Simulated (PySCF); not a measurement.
# AlB (triplet): spin, charge, geometry and surroundings

One physical setting of the base script is moved in each run, with the edits that it forces.

The runs use PySCF 2.14.0; method and basis as typed in the scripts.

4 further runs of the same task are left out: 4 that didn't finish.

## 1. The starting structure

AlB (triplet): 2 atoms, charge 0, spin multiplicity 3.

Bond lengths: Al1–B2 2.311 Å.

## 2. The base run

Contents of input.py:

```python
from pyscf import gto, dft

mol = gto.M(
    atom='Al 0 0 0; B 0 0 2.311',
    basis='crenbl',
    ecp={'Al': 'crenbl', 'B': 'crenbl'},
    charge=0,
    spin=2,
    verbose=3,
)
mf = dft.UKS(mol, xc='tpssh')
mf.kernel()
mf.stability(internal=True, external=True)
mf.dip_moment()
print('orbital energies (hartree):', [e[max(0, n-3):n+3].round(4) for e, n in zip(mf.mo_energy, mol.nelec)])
```

The run is started by

```bash
$ OMP_NUM_THREADS=1 python input.py
```

The log of this run is left out.

In short: E(SCF) = -4.614646 Eh, ⟨S²⟩ = 2.006, μ = 1.07 D, internal stable; real -> complex stable; UHF/UKS -> GHF/GKS unstable.

The bond length is a typed value, not an optimised one. The triplet is typed in the script; nothing here shows that it is the ground state.

## 3. PCM, ε = 2.27

Run 1 changes solvent: none (gas phase) → PCM, ε = 2.27; step after the SCF: stability → analyze.

Edit input.py of step 2 so:

```diff
@@ -1,2 +1,2 @@
-from pyscf import gto, dft
+from pyscf import gto, dft, solvent
 
@@ -11,4 +11,6 @@
 mf = dft.UKS(mol, xc='tpssh')
+mf = solvent.PCM(mf)
+mf.with_solvent.eps = 2.27
 mf.kernel()
-mf.stability(internal=True, external=True)
+mf.mulliken_pop()
 mf.dip_moment()
```

The run is started by

```bash
$ OMP_NUM_THREADS=1 python input.py
```

Output:

```text
WARN: PCM is an experimental feature. It is still in testing.
Features and APIs may be changed in the future.

converged SCF energy = -4.61814321760226  <S^2> = 2.0065585  2S+1 = 3.0043692
 ** Mulliken pop       alpha | beta **
pop of  0 Al 3s       -0.00002 | -0.00002
pop of  0 Al 4s       -0.07572 | -0.07828
pop of  0 Al 5s        0.71927 | 0.73707
pop of  0 Al 6s        0.30846 | 0.30385
pop of  0 Al 3px      -0.00002 | -0.00000
pop of  0 Al 3py      -0.00008 | 0.00000
pop of  0 Al 3pz      -0.00029 | -0.00009
pop of  0 Al 4px      -0.00021 | 0.00000
pop of  0 Al 4py      -0.00075 | -0.00000
pop of  0 Al 4pz      -0.00201 | -0.00031
pop of  0 Al 5px       0.02775 | 0.00000
pop of  0 Al 5py       0.09922 | 0.00000
pop of  0 Al 5pz       0.29681 | 0.08314
pop of  0 Al 6px       0.02562 | 0.00000
pop of  0 Al 6py       0.09162 | 0.00000
pop of  0 Al 6pz       0.09188 | 0.01137
pop of  1 B 2s       -0.02831 | -0.02520
pop of  1 B 3s        0.43993 | 0.38411
pop of  1 B 4s        0.42157 | 0.37329
pop of  1 B 5s        0.12279 | 0.15817
pop of  1 B 2px       0.00163 | 0.00000
pop of  1 B 2py       0.00584 | 0.00000
pop of  1 B 2pz       0.00836 | 0.00062
pop of  1 B 3px       0.02212 | 0.00000
pop of  1 B 3py       0.07906 | 0.00000
pop of  1 B 3pz       0.11310 | 0.00905
pop of  1 B 4px       0.07255 | 0.00000
pop of  1 B 4py       0.25935 | -0.00000
pop of  1 B 4pz       0.37971 | 0.03856
pop of  1 B 5px       0.06914 | -0.00000
pop of  1 B 5py       0.24717 | 0.00000
pop of  1 B 5pz       0.20446 | 0.00468
In total             4.00000 | 2.00000
 ** Mulliken atomic charges   ( Nelec_alpha | Nelec_beta ) **
charge of  0Al =      0.36174  (     1.58154      1.05673 )
charge of  1B =     -0.36174  (     2.41846      0.94327 )
Dipole moment(X, Y, Z, Debye):  0.00000, -0.00000, -1.58760
orbital energies (hartree): [array([-0.2853, -0.1763, -0.1713, -0.1228, -0.0544, -0.037 ]), array([-0.3775, -0.2349, -0.0851, -0.0743, -0.0637])]
```

Run time: 3.3 s. Hardware: 1 thread of Arm Neoverse V1, shared host.

This run: E(SCF) = -4.618143 Eh (-0.0952 eV from the base), ⟨S²⟩ = 2.007, μ = 1.59 D.

## 4. PCM, ε = 20.5

Run 2 changes solvent: none (gas phase) → PCM, ε = 20.5; step after the SCF: stability → analyze.

Edit input.py of step 2 so:

```diff
@@ -1,2 +1,2 @@
-from pyscf import gto, dft
+from pyscf import gto, dft, solvent
 
@@ -11,4 +11,6 @@
 mf = dft.UKS(mol, xc='tpssh')
+mf = solvent.PCM(mf)
+mf.with_solvent.eps = 20.5
 mf.kernel()
-mf.stability(internal=True, external=True)
+mf.mulliken_pop()
 mf.dip_moment()
```

The run is started by

```bash
$ OMP_NUM_THREADS=1 python input.py
```

Output:

```text
WARN: PCM is an experimental feature. It is still in testing.
Features and APIs may be changed in the future.

converged SCF energy = -4.62122241451516  <S^2> = 2.0068728  2S+1 = 3.0045784
 ** Mulliken pop       alpha | beta **
pop of  0 Al 3s       -0.00002 | -0.00002
pop of  0 Al 4s       -0.07584 | -0.07859
pop of  0 Al 5s        0.72349 | 0.74308
pop of  0 Al 6s        0.28623 | 0.28349
pop of  0 Al 3px      -0.00000 | -0.00000
pop of  0 Al 3py      -0.00009 | 0.00000
pop of  0 Al 3pz      -0.00029 | -0.00009
pop of  0 Al 4px      -0.00000 | -0.00000
pop of  0 Al 4py      -0.00082 | -0.00000
pop of  0 Al 4pz      -0.00198 | -0.00030
pop of  0 Al 5px       0.00034 | 0.00000
pop of  0 Al 5py       0.11048 | 0.00000
pop of  0 Al 5pz       0.29484 | 0.08013
pop of  0 Al 6px       0.00030 | 0.00000
pop of  0 Al 6py       0.09684 | 0.00000
pop of  0 Al 6pz       0.09875 | 0.01476
pop of  1 B 2s       -0.02799 | -0.02523
pop of  1 B 3s        0.43375 | 0.38434
pop of  1 B 4s        0.42174 | 0.37333
pop of  1 B 5s        0.13058 | 0.16593
pop of  1 B 2px       0.00002 | 0.00000
pop of  1 B 2py       0.00771 | 0.00000
pop of  1 B 2pz       0.00827 | 0.00060
pop of  1 B 3px       0.00033 | 0.00000
pop of  1 B 3py       0.10475 | -0.00000
pop of  1 B 3pz       0.11192 | 0.00880
pop of  1 B 4px       0.00105 | 0.00000
pop of  1 B 4py       0.33983 | 0.00000
pop of  1 B 4pz       0.37657 | 0.03770
pop of  1 B 5px       0.00105 | 0.00000
pop of  1 B 5py       0.33820 | 0.00000
pop of  1 B 5pz       0.21999 | 0.01207
In total             4.00000 | 2.00000
 ** Mulliken atomic charges   ( Nelec_alpha | Nelec_beta ) **
charge of  0Al =      0.42530  (     1.53224      1.04246 )
charge of  1B =     -0.42530  (     2.46776      0.95754 )
Dipole moment(X, Y, Z, Debye):  0.00000,  0.00000, -2.24034
orbital energies (hartree): [array([-0.2796, -0.1725, -0.168 , -0.116 , -0.0466, -0.0291]), array([-0.3712, -0.2294, -0.0776, -0.0686, -0.0632])]
```

It took 3.3 s on 1 thread of Arm Neoverse V1, shared host.

Result: E(SCF) = -4.621222 Eh (-0.1790 eV from the base), ⟨S²⟩ = 2.007, μ = 2.24 D.

## 5. Lengths in bohr

Run 3 changes length unit: angstrom → bohr; bond length: 2.311 Å → 2.311 bohr.

Edit input.py of step 2 so:

```diff
@@ -8,2 +8,3 @@
     spin=2,
+    unit='bohr',
     verbose=3,
```

The run is started by

```bash
$ OMP_NUM_THREADS=1 python input.py
```

Output:

```text
WARN: HOMO -0.244605204236843 >= LUMO -0.294834349429983

converged SCF energy = -4.13325979381991  <S^2> = 2.0073457  2S+1 = 3.0048931
<class 'pyscf.dft.uks.UKS'> wavefunction is stable in the internal stability analysis
<class 'pyscf.dft.uks.UKS'> wavefunction is stable in the real -> complex stability analysis
<class 'pyscf.dft.uks.UKS'> wavefunction has an UHF/UKS -> GHF/GKS instability
Dipole moment(X, Y, Z, Debye):  0.00000, -0.00000, -1.61618
orbital energies (hartree): [array([-0.2591, -0.2439, -0.2192, -0.0983, -0.0068,  0.0097]), array([-0.4247, -0.199 , -0.1389, -0.1315, -0.0361])]
```

Run time: 18 s. Hardware: 1 thread of Arm Neoverse V1, shared host.

The length unit (bohr) was meant as a poor choice, so the numbers below may not describe AlB (triplet) as the base run means it. Outcome: E(SCF) = -4.133260 Eh, ⟨S²⟩ = 2.007, μ = 1.62 D, internal stable; real -> complex stable; UHF/UKS -> GHF/GKS unstable.

## 6. All runs together

```
                          run  E(SCF) (hartree)  from base (eV)  SCF dipole (D)                 after the SCF
                         base         -4.614646               0            1.07  unstable: UHF/UKS -> GHF/GKS
                PCM, ε = 2.27         -4.618143         -0.0952            1.59                           n/a
                PCM, ε = 20.5         -4.621222         -0.1790            2.24                           n/a
lengths in bohr (poor choice)         -4.133260  not comparable            1.62  unstable: UHF/UKS -> GHF/GKS
```

In words: The largest comparable shift of the SCF energy, -0.179 eV, comes with the run “PCM, ε = 20.5”. A continuum solvent with ε = 2.27 lowers the energy by 0.095 eV. A continuum solvent with ε = 20.5 lowers the energy by 0.179 eV. Rows marked «poor choice» come from settings spoiled on purpose.
